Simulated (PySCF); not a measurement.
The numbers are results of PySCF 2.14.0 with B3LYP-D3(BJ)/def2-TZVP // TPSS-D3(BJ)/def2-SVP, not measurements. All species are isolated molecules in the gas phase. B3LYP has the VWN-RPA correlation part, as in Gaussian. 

Reference species (SMILES): `c1ccncc1` (neutral, multiplicity 1).

```
Item              Value
-------------  --------
dipole moment    2.24 D
HOMO           -7.20 eV
```

Changed species: `CC#N` (free ligand CH3CN; the reference has free ligand pyridine).

**Question.** What does the change do to the dipole moment and HOMO?

**Answer.** the dipole moment goes up by 1.79 D, to 4.03 D; the HOMO decreases by 1.94 eV, to -9.14 eV.
